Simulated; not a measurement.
in.yaml

```yaml
crystal:
  periodic: [false, false, false]
  atoms:
    - {symbol: N, position_ang: [0.000000, 0.000000, -1.341000]}
    - {symbol: C, position_ang: [0.000000, 0.000000, -0.178500]}
    - {symbol: Si, position_ang: [0.000000, 0.000000, 1.519500]}
basis:
  gaussian: {orbitals: cc-pVTZ}
magnetization: {spin_polarized: true, initial_magnetization: 1}
correlation: {method: ccsdt_q, electrons: outside_noble_gas}
```

```sh
$ dft run in.yaml --threads 2 --pin off --events-out ev --progress --plain --max-ram 16896MiB --backend cuda --devices 0, --max-vram 18GiB
```

Log:

```
1125 factors; integrals over basis functions are off by at most 1.5e-7 eV
mean field evaluation 1: about -10369.5857 eV, gradient 2.2e1 eV
mean field evaluation 2: about -10369.7907 eV, gradient 2.3e1 eV
mean field evaluation 4: about -10373.0665 eV, gradient 3.6e0 eV
mean field evaluation 8: about -10373.2789 eV, gradient 8.7e-1 eV
mean field evaluation 16: about -10373.3259 eV, gradient 2.1e-1 eV
mean field evaluation 32: about -10373.3378 eV, gradient 4.3e-4 eV
mean field evaluation 64: about -10373.3378 eV, gradient 1.1e-3 eV
mean field evaluation 96: about -10373.2971 eV, gradient 4.7e-1 eV
mean field evaluation 128: about -10372.6528 eV, gradient 6.2e0 eV
mean field evaluation 160: about -10368.5895 eV, gradient 8.2e-1 eV
...
mean field -10373.33783876 eV, -381.2131342736 hartree, gradient 6.5e-6 eV, S^2 0.943941; 9 other end points of the search recorded, 0 dependent functions left out
determinant -10373.33783876 eV, -381.2131342736 hartree, with singles and doubles -10384.77510305 eV, -381.6334459838 hartree
determinant -10370.41311324 eV, -381.1056525931 hartree, with singles and doubles -10381.79070808 eV, -381.5237714915 hartree
determinant -10370.17661927 eV, -381.0969615999 hartree, with singles and doubles -10381.54693851 eV, -381.5148131250 hartree
7 core orbitals not correlated: weight in the atoms' cores, before any rotation towards them, 1.000 or more for the frozen orbitals, at most 0.000 for the correlated occupied ones
reference -10373.33783876 eV, -381.2131342736 hartree; 7, 6 occupied and 80, 81 virtual orbitals, 1125 factors
second order -10.52418300 eV of doubles, -0.00000000 eV of singles
...
cycle  13  -12.00787311 eV  change    1.3e-5 eV  update   6.0e-5
cycle  14  -12.00782795 eV  change    4.5e-5 eV  update   3.0e-5
cycle  15  -12.00782582 eV  change    2.1e-6 eV  update   1.8e-5
cycle  16  -12.00785323 eV  change   -2.7e-5 eV  update   1.1e-5
cycle  17  -12.00786768 eV  change   -1.4e-5 eV  update   7.4e-6
cycle  18  -12.00786994 eV  change   -2.3e-6 eV  update   3.8e-6
cycle  19  -12.00787218 eV  change   -2.2e-6 eV  update   2.0e-6
cycle  20  -12.00787133 eV  change    8.5e-7 eV  update   1.2e-6
cycle  21  -12.00786886 eV  change    2.5e-6 eV  update   6.2e-7
cycle  22  -12.00786922 eV  change   -3.6e-7 eV  update   3.2e-7
perturbative correction -0.06011266 eV, -0.0022090994 hartree
Total energy: -10385.40582064 eV, -381.6566244277 hartree
```

The determinant's ⟨S²⟩ is 0.94 against 0.75 for a pure state. The T1 diagnostic is 0.046.

Ran on 2 threads of AMD EPYC 7R13 with a shared H100 80 GB, shared host: 33 s wall, 1.2 GiB peak host memory.
